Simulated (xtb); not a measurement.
xtb input:

```bash
xtb mol.xyz --gfn 1 --sp --chrg 1 --uhf 0
```
mol.xyz:
```
6

O     -1.05297413    -0.43952894    -0.11430900
C     -0.11857439     0.41430461    -0.04480592
O      1.11882114     0.20945632     0.13919073
H     -0.82585003    -1.38653763    -0.01792145
H     -0.41632733     1.45466772    -0.15731837
H      1.42684761    -0.71337678     0.24502150
```

Q: Which total energy does the run end on?

A: -12.61266 Eh (GFN1-xTB).

It need not be the lowest isomer of its formula.
